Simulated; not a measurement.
Isomers of C$_{7}$H$_{8}$, relaxed with PBE0-D4/def2-TZVP; electronic energies, one conformer each and not always the lowest. Functionals use def2-TZVPP; CBS adds triple-zeta CCSD(T) − MP2 to the MP2 limit of def2-TZVPP and def2-QZVPP.

Question: Order them by energy at frozen-core CCSD(T)/CBS, lowest first. (Estimate.)
A. `C1=CC=CCC=C1`
B. `C1=C[C@H]2C=C[C@@H]1C2`
C. `C1[C@H]2[C@@H]3[C@H]2[C@@H]2[C@H]1[C@H]32`
D. `C1=CC2(C=C1)CC2`
E. `Cc1ccccc1`
F. `C=C1C=CCC=C1`

Answer: E (0.0 kcal/mol), F (28.4 kcal/mol), A (32.3 kcal/mol), D (43.0 kcal/mol), B (45.2 kcal/mol), C (68.3 kcal/mol).

Question: How do PBE0-D4, PBE-D4, MP2/CBS(def2), B2PLYP place them (kcal/mol, against `Cc1ccccc1`)? (Best estimate.)

Answer: the program gave:
| isomer | PBE0-D4 | PBE-D4 | MP2/CBS(def2) | B2PLYP |
| --- | --- | --- | --- | --- |
| `C1[C@H]2[C@@H]3[C@H]2[C@@H]2[C@H]1[C@H]32` | 62.9 | 66.9 | 67.2 | 76.2 |
| `C1=CC=CCC=C1` | 34.6 | 32.9 | 35.7 | 34.6 |
| `C1=C[C@H]2C=C[C@@H]1C2` | 48.9 | 50.2 | 47.5 | 53.2 |
| `C=C1C=CCC=C1` | 30.7 | 29.6 | 34.3 | 31.0 |
| `C1=CC2(C=C1)CC2` | 42.4 | 42.6 | 44.3 | 46.3 |

Wall times of runs on species here (15 atoms): PBE0-D4/def2-TZVPP single point (6 runs), 2.5 to 8 s each; PBE0-D4/def2-TZVP vibrational analysis (6 runs), 95 s to 3.8 min each. They ran on one NVIDIA H100 GPU, with 2 threads of AMD EPYC 7R13. The hosts and some GPUs were shared with other jobs. The program was a development build.
